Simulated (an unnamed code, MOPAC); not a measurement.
Species: C2H5O, charge 0, multiplicity 2. SMILES: [CH](C)O
Coordinates optimised at B3LYP-D3(BJ)/def2-TZVP (unnamed code):
```
C
O 1 1.3741
H 2 0.9628 1 109.63
H 1 1.0856 2 116.67 3 -26.31
C 1 1.4793 4 121.35 2 148.14
H 5 1.0905 1 110.30 4 37.29
H 5 1.0936 6 108.40 1 -121.60
H 5 1.1007 6 107.78 7 -115.40
```
Charge 0, spin multiplicity 2.

Unscaled harmonic wavenumbers (cm⁻¹) in rising order, each level at its own minimum reached from this structure; the order of modes can differ between levels, and a negative number is imaginary. B3LYP-D3(BJ)/def2-TZVP (unnamed code): 183, 364, 411, 562, 931, 1023, 1060, 1208, 1273, 1396, 1447, 1464, 1488, 2949, 3042, 3101, 3134, 3814.

PM3 (MOPAC): 93, 181, 328, 459, 906, 962, 1102, 1147, 1353, 1380, 1388, 1396, 1550, 3052, 3057, 3076, 3161, 3911. Zero-point energy 40.7 against 41.2 kcal/mol; where all levels lie over 400 cm⁻¹, the wavenumbers are on average 0.986 times those of B3LYP-D3(BJ)/def2-TZVP.

HF/6-31G* (unnamed code): 200, 348, 439, 736, 993, 1134, 1157, 1294, 1408, 1530, 1589, 1618, 1637, 3173, 3244, 3274, 3292, 4123. Zero-point energy 44.6 against 41.2 kcal/mol; where all levels lie over 400 cm⁻¹, the wavenumbers are on average 1.099 times those of B3LYP-D3(BJ)/def2-TZVP.
